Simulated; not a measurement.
Program: an electronic-structure code.

input.yaml

```yaml
crystal:
  periodic: [false, false, false]
  atoms:
    - { symbol: Si, position_ang: [0.000629, 0.010237, -0.09521] }
    - { symbol: Si, position_ang: [0.000826, -0.009551, 2.302303] }
    - { symbol: H, position_ang: [-1.380659, 0.253931, 2.892978] }
    - { symbol: H, position_ang: [0.549821, -1.289452, 2.969563] }
    - { symbol: H, position_ang: [0.848993, 1.086186, 2.844725] }
    - { symbol: H, position_ang: [1.30871, 0.592639, -0.632184] }
    - { symbol: H, position_ang: [-1.206646, 0.751261, -0.523323] }
    - { symbol: H, position_ang: [-0.152016, -1.413701, -0.503954] }
basis:
  gaussian: { orbitals: "6-31G*" }
hamiltonian:
  xc: cam_b3lyp
  dispersion: d4
md:
  timestep: -0.5
  n_steps: 25
  ensemble: nve_milne
  temperature: 300.0
  initial_velocities: maxwell_boltzmann
  seed: 794760
```

Launched with:

```bash
$ dft run input.yaml --threads 1 --pin off --max-ram 2048MiB --backend cpu --events-out ev --progress --plain --runs-dir out
```

Problem. What happens when this is run?

Solution. The program refused the input.

```
Error: invalid value for `md.timestep`: must be finite and > 0; got -0.5 fs
```

The CAM-B3LYP-D4/6-31G* dynamics run behind this (8 atoms in its input) lasted 0.03 s of wall time on one thread of Arm Neoverse V1. The host was shared with other jobs. The program was a development build.
